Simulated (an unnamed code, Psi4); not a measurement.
Reaction (SMILES): P (PH3) + H+ -> [PH4+] (at P, the best of the heteroatom sites tried; carbon was not tried)

Wanted: proton affinity (electronic), in kcal/mol. Positive where the reaction releases energy. Set-up: 6-31G* and kin with 6d, 5d where marked; valence correlation only; no dispersion term unless named; spin-orbit terms left out; non-relativistic. CBS marks a two-point X^-3 extrapolation of the correlation energy; Hartree-Fock from the larger set. First-principles rows: single points at B3LYP-D3(BJ) geometries (unnamed code).

```csv
species,coefficient,"E at wB97X-D/6-31G* (Psi4), Eh","E at PBE/def2-TZVPD (unnamed code), Eh"
P (PH3),+1,-343.11550,-342.98335
H+,+1,0.00000,0.00000
[PH4+],-1,-343.42478,-343.28656
```

Coupled cluster (unnamed code) is a level with limits of its own, used here on species with T1 under 0.025 (0.045 for open shells) and stable references: CCSD(T)/CBS(cc-pV(T+d)Z,cc-pV(Q+d)Z). Value to compare with, CCSD(T)/CBS(cc-pV(T+d)Z,cc-pV(Q+d)Z) (unnamed code): 193.3 kcal/mol. 1 Eh = 627.5095 kcal/mol.

### Question
Compute it at each level from the table, and compare with CCSD(T)/CBS(cc-pV(T+d)Z,cc-pV(Q+d)Z) (unnamed code).

### Answer

- wB97X-D/6-31G*: the sum of coefficient times E is 0.30928 Eh, or 194.08 kcal/mol. Result: 194.1 kcal/mol. Its difference against CCSD(T)/CBS(cc-pV(T+d)Z,cc-pV(Q+d)Z) (unnamed code) is 0.8 kcal/mol.
- PBE/def2-TZVPD: the sum of coefficient times E is 0.30321 Eh, or 190.27 kcal/mol. Result: 190.3 kcal/mol. Its difference against CCSD(T)/CBS(cc-pV(T+d)Z,cc-pV(Q+d)Z) (unnamed code) is -3.0 kcal/mol.
